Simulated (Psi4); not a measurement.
C$_{2}$H$_{7}$N, triplet, at the geometry of the source list (a higher spin typed on purpose: for a closed-shell molecule this is an excited state), with bond 8-2 at 1.25 times its length; HF/6-31G (Psi4).

Input for Psi4:
```
memory 2 GB

molecule {
0 3
C     1.04930000    0.47290000   -0.01710000
C    -0.08340000   -0.53590000   -0.15270000
N    -1.36590000    0.14560000   -0.05470000
H     2.01030000   -0.01720000   -0.14770000
H     0.93970000    1.24960000   -0.76830000
H     1.02580000    0.93820000    0.96610000
H     0.04450000   -1.33070000    0.60370000
H    -0.03140000   -1.12302500   -1.38645000
H    -2.12890000   -0.51750000   -0.13890000
H    -1.44980000    0.60060000    0.84920000
}

set {
  basis 6-31g
  reference uhf
  stability_analysis follow
  scf_type pk
}

energy('scf')
print_variables()
```

It wrote (shortened):

```
   => Loading Basis Set <=

    Name: 6-31G
    Role: ORBITAL
    Keyword: BASIS

         ---------------------------------------------------------
                                   SCF
               by Justin Turney, Rob Parrish, Andy Simmonett
                          and Daniel G. A. Smith
                              UHF Reference
         ---------------------------------------------------------

  ==> Geometry <==

    Molecular point group: c1
    Full point group: C1

    Geometry (in Angstrom), charge = 0, multiplicity = 3:

       Center              X                  Y                   Z               Mass
    ------------   -----------------  -----------------  -----------------  -----------------
         C            1.207376541072     0.448902907563     0.045621436682    12.000000000000
         C            0.074676541072    -0.559897092437    -0.089978563318    12.000000000000
         N           -1.207823458928     0.121602907563     0.008021436682    14.003074004430
         H            2.168376541072    -0.041197092437    -0.084978563318     1.007825032230
         H            1.097776541072     1.225602907563    -0.705578563318     1.007825032230
         H            1.183876541072     0.914202907563     1.028821436682     1.007825032230
         H            0.202576541072    -1.354697092437     0.666421436682     1.007825032230
         H            0.126676541072    -1.147022092437    -1.323728563318     1.007825032230
         H           -1.970823458928    -0.541497092437    -0.076178563318     1.007825032230
         H           -1.291723458928     0.576602907563     0.911921436682     1.007825032230

  Running in c1 symmetry.

  Rotational constants: A =      1.03223  B =      0.30044  C =      0.26263 [cm^-1]
  Rotational constants: A =  30945.58071  B =   9006.91861  C =   7873.34030 [MHz]
  Nuclear repulsion =   82.275224243201521

  Charge       = 0
  Multiplicity = 3
  Electrons    = 26
  Nalpha       = 14
  Nbeta        = 12

  ==> Algorithm <==

  SCF Algorithm Type is PK.
  DIIS enabled.
  MOM disabled.
  Fractional occupation disabled.
  Guess Type is SAD.
  Energy threshold   = 1.00e-06
  Density threshold  = 1.00e-06
  Integral threshold = 1.00e-12

  ==> Primary Basis <==

  Basis Set: 6-31G
    Blend: 6-31G
    Number of shells: 29
    Number of basis functions: 41
    Number of Cartesian functions: 41
    Spherical Harmonics?: false
    Max angular momentum: 1

  ==> Integral Setup <==

[...]
   @UHF iter  92:  -133.89060304184321    2.47662e-08   4.56174e-07 DIIS
  Energy and wave function converged.

    Negative totally symmetric eigenvalue detected: -0.012079
    Wavefunction unstable!
    Lowest UHF->UHF stability eigenvalues:
       A -0.012079

    Rotating orbitals by 0.5 * pi / 2 radians along unstable eigenvector.
    Running SCF again with the rotated orbitals.
   @UHF iter  93:  -133.80466756895066   -1.33805e+02   5.80700e-03 ADIIS/DIIS
   @UHF iter  94:  -133.87829242873710   -7.36249e-02   3.34855e-03 ADIIS/DIIS
   @UHF iter  95:  -133.89768164031159   -1.93892e-02   1.22398e-03 ADIIS/DIIS
   @UHF iter  96:  -133.90692699820417   -9.24536e-03   5.56375e-04 ADIIS/DIIS
   @UHF iter  97:  -133.90868191077962   -1.75491e-03   2.64693e-04 ADIIS/DIIS
   @UHF iter  98:  -133.90922392219665   -5.42011e-04   1.60220e-04 ADIIS/DIIS
   @UHF iter  99:  -133.90941420137244   -1.90279e-04   9.15040e-05 DIIS
   @UHF iter 100:  -133.90950746284344   -9.32615e-05   6.18881e-05 DIIS

PsiException: Could not converge SCF iterations in 100 iterations.

Traceback (most recent call last):
  File "psi4", line 375, in <module>
  File "<string>", line 33, in <module>
  File "site-packages/psi4/driver/driver.py", line 533, in energy
  File "site-packages/psi4/driver/procrouting/proc.py", line 2760, in run_scf
  File "site-packages/psi4/driver/procrouting/proc.py", line 2047, in scf_helper
  File "site-packages/psi4/driver/procrouting/scf_proc/scf_iterator.py", line 99, in scf_compute_energy
  File "site-packages/psi4/driver/procrouting/scf_proc/scf_iterator.py", line 674, in scf_finalize_energy
  File "site-packages/psi4/driver/procrouting/scf_proc/scf_iterator.py", line 609, in scf_iterate

psi4.driver.p4util.exceptions.SCFConvergenceError: Could not converge SCF iterations in 100 iterations.

Printing out the relevant lines from the Psithon --> Python processed input file:
    core.IO.set_default_namespace("")
    core.set_global_option("BASIS", "6-31g")
    core.set_global_option("REFERENCE", "uhf")
    core.set_global_option("STABILITY_ANALYSIS", "follow")
    core.set_global_option("SCF_TYPE", "pk")
--> energy('scf')
    print_variables()

!-------------------------------------------------------!
!                                                       !
!  Could not converge SCF iterations in 100 iterations. !
!                                                       !
!-------------------------------------------------------!
```

Convergence was not reached.
